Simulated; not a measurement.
Spin states of silicon monoxide, started from a rough parent molecule geometry. Each multiplicity (1, 3) was relaxed separately, from its own PBE0/def2-TZVP geometry; that of the singlet:

```xyz
2

Si     0.7543     0.0146    -0.0043
O     -0.7543    -0.0146     0.0043
```

Charge 0. Energies are electronic, without zero-point terms. Runs at multiplicity 5 are not shown (unconverged, doubtful or too high), so this orders the listed states alone. The multiplicity alone is fixed; the spatial state is the one that the search reached.

### Question
What spin state does frozen-core CCSD(T)/def2-TZVP (unrestricted) prefer here?

### Answer
Singlet < triplet. The singlet lies lowest; the triplet follows 96.1 kcal/mol above it.

```
state    ΔE (kcal/mol)  <S²> of the reference  point group     bonding  Hessian
-------  -------------  ---------------------  -----------  ----------  -------
singlet            0.0                   0.00          C∞v  same bonds  minimum
triplet           96.1                   2.04          C∞v  same bonds  minimum
```

- singlet: Distances (Å): Si1–O2 1.522.
- triplet: Distances (Å): Si1–O2 1.725.

singlet: The T1 diagnostic is 0.027, a warning sign for a single-reference method.
